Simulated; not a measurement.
Born–Oppenheimer molecular dynamics of BH3O (5 atoms, charge 0, multiplicity 1). It starts from a rough guess of a transition structure, not a stationary point.

The calculation used UKS revPBE/def2-SVPD.

```
ensemble                      : NVE (velocity Verlet)
time step                     : 0.5 fs
steps asked                   : 150
starting velocities drawn for : 300 K
seed                          : 743353
```

Frames 2.5 fs apart, positions in Å, forces in eV/Å.

Velocities at 15.0 fs (Å/ps):

```
B -7.62 -11.88 -10.17
H 28.84 46.82 53.24
O 2.03 4.44 -2.19
H 12.01 24.62 34.05
H 8.60 -14.57 56.55
```

```xyz
5
Properties=species:S:1:pos:R:3:forces:R:3 time_fs=15.0 energy_less_start_eV=-0.666 T=2014
B 0.040 0.197 -0.327 -0.99 -1.65 -1.52
H 0.252 0.257 1.251 0.52 0.89 1.36
O -0.453 -0.895 -0.698 0.08 0.22 -0.62
H -0.013 -0.393 0.942 -0.18 -0.91 1.02
H 0.402 1.267 -0.514 0.57 1.45 -0.24
5
Properties=species:S:1:pos:R:3:forces:R:3 time_fs=17.5 energy_less_start_eV=-0.922 T=2678
B 0.019 0.165 -0.355 0.96 2.66 -0.30
H 0.327 0.372 1.410 -0.51 -1.46 0.15
O -0.448 -0.885 -0.705 -1.21 -2.67 -1.27
H 0.021 -0.335 1.069 0.66 1.11 1.87
H 0.439 1.270 -0.383 0.11 0.36 -0.46
5
Properties=species:S:1:pos:R:3:forces:R:3 time_fs=20.0 energy_less_start_eV=-1.181 T=3342
B 0.004 0.148 -0.386 2.35 5.68 0.51
H 0.380 0.418 1.586 0.05 -0.09 0.64
O -0.448 -0.885 -0.716 -1.88 -4.24 -1.42
H 0.088 -0.226 1.299 0.01 -0.28 0.85
H 0.481 1.294 -0.279 -0.53 -1.07 -0.59
5
Properties=species:S:1:pos:R:3:forces:R:3 time_fs=22.5 energy_less_start_eV=-1.493 T=4148
B 0.001 0.160 -0.414 1.27 2.86 0.16
H 0.440 0.468 1.803 0.80 1.58 0.99
O -0.454 -0.899 -0.733 -0.85 -1.87 -0.52
H 0.150 -0.143 1.578 -0.78 -1.80 -0.13
H 0.495 1.262 -0.209 -0.44 -0.77 -0.50
5
Properties=species:S:1:pos:R:3:forces:R:3 time_fs=25.0 energy_less_start_eV=-1.638 T=4524
B 0.004 0.187 -0.441 -0.99 -2.59 -0.87
H 0.533 0.581 2.070 -0.77 -1.62 -0.24
O -0.464 -0.920 -0.752 0.63 1.71 0.44
H 0.181 -0.137 1.859 0.78 1.52 0.68
H 0.486 1.193 -0.166 0.34 0.99 -0.02
5
Properties=species:S:1:pos:R:3:forces:R:3 time_fs=27.5 energy_less_start_eV=-1.698 T=4674
B 0.002 0.201 -0.473 -1.70 -4.44 -1.07
H 0.592 0.620 2.329 -0.21 -0.45 0.01
O -0.471 -0.936 -0.769 1.26 3.32 0.72
H 0.248 -0.062 2.175 0.23 0.42 0.21
H 0.495 1.174 -0.127 0.42 1.15 0.13
5
Properties=species:S:1:pos:R:3:forces:R:3 time_fs=30.0 energy_less_start_eV=-1.714 T=4721
B -0.008 0.192 -0.510 -0.45 -1.96 0.08
H 0.645 0.646 2.591 1.06 2.02 0.33
O -0.474 -0.939 -0.783 0.94 2.61 0.40
H 0.321 0.023 2.503 -1.05 -2.03 -0.25
H 0.523 1.214 -0.084 -0.49 -0.63 -0.57
5
Properties=species:S:1:pos:R:3:forces:R:3 time_fs=32.5 energy_less_start_eV=-1.718 T=4732
B -0.020 0.172 -0.547 0.82 0.94 1.11
H 0.740 0.751 2.868 -0.77 -1.44 -0.07
O -0.474 -0.933 -0.796 0.02 0.39 -0.21
H 0.352 0.028 2.820 0.77 1.44 0.10
H 0.525 1.222 -0.074 -0.84 -1.32 -0.93
5
Properties=species:S:1:pos:R:3:forces:R:3 time_fs=35.0 energy_less_start_eV=-1.802 T=4943
B -0.029 0.157 -0.579 1.21 2.16 1.28
H 0.800 0.792 3.143 -0.43 -0.79 0.00
O -0.473 -0.926 -0.810 -0.87 -1.79 -0.73
H 0.419 0.096 3.141 0.43 0.79 0.00
H 0.481 1.158 -0.115 -0.34 -0.36 -0.55
5
Properties=species:S:1:pos:R:3:forces:R:3 time_fs=37.5 energy_less_start_eV=-1.660 T=4584
B -0.031 0.153 -0.603 0.20 0.28 0.35
H 0.846 0.805 3.417 1.23 2.19 -0.17
O -0.476 -0.925 -0.827 -1.08 -2.35 -0.85
H 0.500 0.193 3.464 -1.24 -2.19 0.16
H 0.420 1.081 -0.186 0.88 2.06 0.51
5
Properties=species:S:1:pos:R:3:forces:R:3 time_fs=40.0 energy_less_start_eV=-1.749 T=4808
B -0.032 0.151 -0.625 0.11 0.12 0.34
H 0.938 0.902 3.684 -0.69 -1.19 0.19
O -0.482 -0.932 -0.847 -0.80 -1.78 -0.67
H 0.534 0.206 3.793 0.69 1.19 -0.19
H 0.405 1.112 -0.233 0.69 1.66 0.33
5
Properties=species:S:1:pos:R:3:forces:R:3 time_fs=42.5 energy_less_start_eV=-1.813 T=4972
B -0.032 0.150 -0.645 0.61 1.41 0.86
H 1.002 0.949 3.961 -0.62 -1.05 0.23
O -0.491 -0.947 -0.869 -0.22 -0.52 -0.32
H 0.597 0.268 4.112 0.62 1.05 -0.24
H 0.426 1.232 -0.264 -0.38 -0.89 -0.53
```

Of the whole run (75 fs, mean temperature of the second half 4799 K): The conserved energy stayed within 0.69 meV per atom of its start (net change -0.14 meV per atom), so the integration is sound. The system heated up, since it started high on the potential surface and ran downhill. A run of 0.075 ps of so small a system gives no equilibrium averages. The orbitals stay closed-shell, which can raise the energy where a bond breaks towards radicals; this wasn't checked here.

Run time: 2.9 min on 1 CPU thread of a shared host.
